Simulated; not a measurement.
We consider chalcopyrite CuGaS₂, described by RPBE (PAW).

Numerical settings: plane-wave cutoff 520 eV, 10×10×10 k mesh, Fermi–Dirac smearing 0.01 eV, no spin polarisation, scalar-relativistic PAW data made under PBE.

On both sides of the equilibrium volume: at 19.470 Å³/atom the pressure is 1.41 GPa and the direct gap at Γ 0.677 eV; at 20.265 Å³/atom they are -1.25 GPa and 0.495 eV. The fitted bulk modulus is 66.1 GPa.

Work out the volume deformation potential of this gap and its pressure coefficient, in two ways.

a_V = dE_g/d ln V = (0.495 − 0.677)/ln(20.265/19.470) = -4.55 eV. Since dP = −B d ln V, dE_g/dP = −a_V/B = 69 meV/GPa. Straight from the pressures: (0.677 − 0.495)/(1.41 − (-1.25)) = 68 meV/GPa. At this level and over this range the gap at Γ widens under pressure.

Spin–orbit coupling is not included.

Note: the bulk modulus comes from volumes at which shape and atoms were relaxed.
